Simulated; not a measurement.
Job for the program: R-wB97M-V/def2-TZVPPD on SiH4 (SMILES [SiH4]) with ghost functions, monomers drawn apart or pushed together. Files ending in .json are basis or fitting sets from the Basis Set Exchange.

Input:
```yaml
crystal:
  periodic: [false, false, false]
  atoms:
    - {symbol: Si, position_ang: [-0.47120267, 0.12452886, 0.01256418]}
    - {symbol: H, position_ang: [1.00521338, 0.10705511, -0.07373224]}
    - {symbol: H, position_ang: [-0.92766510, -0.97163482, 0.89687356]}
    - {symbol: H, position_ang: [-1.04657453, -0.07138502, -1.33864188]}
    - {symbol: H, position_ang: [-0.92682805, 1.42148067, 0.55836856]}
basis:
  gaussian:
    orbitals: def2-TZVPPD.json
    ghost_atoms:
      - {symbol: I, position_ang: [1.18314448, 0.43940749, 4.42135292]}
      - {symbol: H, position_ang: [0.25917952, -0.88519476, 4.40953986]}
hamiltonian:
  xc: {name: wB97M-V}
scf: {lower_state_search: off}
```

Program output:

```
WARN dft: RAYON_NUM_THREADS=1 ignored (pool sized by the plan → 1); use --threads N
Functional definition: wB97M-V
these checks for a lower state are left out or cut short: stability, starts, cluster_reference, orbital_swaps, neighbouring_geometries, increment
integrals: 0.13 GiB planned
936 factors; their error is unknown
integrals: 0.16 GiB planned
269 factors; integrals over basis functions are off by at most 3.5e-5 eV
mean field: 0.93 GiB planned
mean field evaluation 1: about -7941.3998 eV, gradient 6.2e0 eV
mean field evaluation 2: about -7941.5349 eV, gradient 1.1e0 eV
mean field evaluation 4: about -7941.5466 eV, gradient 3.6e-1 eV
mean field evaluation 8: about -7941.5490 eV, gradient 3.9e-3 eV
mean field -7941.54895218 eV, -291.8465410174 hartree, gradient 2.0e-6 eV, S^2 0.000000; 0 other end points of the search recorded, 0 dependent functions left out
reference -7941.54899912 eV, -291.8465427424 hartree; 9, 9 occupied and 183, 183 virtual orbitals, 936 factors
Total energy: -7941.54899912 eV, -291.8465427424 hartree
Checks for a lower state left out: stability, starts, cluster_reference, orbital_swaps, neighbouring_geometries, increment
```

The calculation finished and met its thresholds.

Cost: about 4 core-seconds (a rough figure).
